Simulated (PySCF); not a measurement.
Isomers of C9H10N2, from PySCF 2.14.0, PBE0-D3(BJ)/def2-SVP geometry optimisation, gas phase. One conformer each, no zero-point energy, no frequencies.

Task: Which is lowest in electronic energy at this level?
A. `[CH3:1][CH2:2][n:3]1[n:4][cH:5][c:6]2[cH:7][cH:8][cH:9][cH:10][c:11]12` with C1–C2–N3–N4 -90°: A = 2147, B = 947.8, C = 699.1 MHz, dipole 1.74 D
B. `[CH3:1][CH2:2][c:3]1[cH:4][cH:5][cH:6][n:7]2[cH:8][cH:9][n:10][c:11]12` with C1–C2–C3–C4 107°: A = 1669, B = 1191, C = 734.1 MHz, dipole 2.81 D
C. DMABN, `C(#N)c1ccc(cc1)N(C)C`: A = 3474, B = 579.8, C = 500.0 MHz, dipole 7.65 D

Result: B. That is `CCc1cccn2ccnc12`, 6.0 kcal/mol below the next.

```
            SMILES                                                             mapped SMILES      E (Eh)  relative (kcal/mol)  relative (kJ/mol)  dipole (D)
   CCc1cccn2ccnc12    [CH3:1][CH2:2][c:3]1[cH:4][cH:5][cH:6][n:7]2[cH:8][cH:9][n:10][c:11]12  -457.64480                  0.0                0.0        2.81
   CCn1ncc2ccccc21    [CH3:1][CH2:2][n:3]1[n:4][cH:5][c:6]2[cH:7][cH:8][cH:9][cH:10][c:11]12  -457.63526                  6.0               25.1        1.74
CN(C)c1ccc(C#N)cc1  [CH3:1][N:2]([CH3:3])[c:4]1[cH:5][cH:6][c:7]([C:8]#[N:9])[cH:10][cH:11]1  -457.61103                 21.2               88.7        7.65
```

As drawn, the highest has a C≡N group, which the lowest lacks.

Run times: 3 timed runs behind this (PBE0-D3(BJ)/def2-SVP geometry optimisation; inputs of 21 atoms) took 62 s to 6.3 min of wall time each, on 1 to 2 threads of AMD EPYC 9R45 or Intel Xeon Platinum 8488C (where recorded). Some hosts were shared with other jobs, which can slow a run.
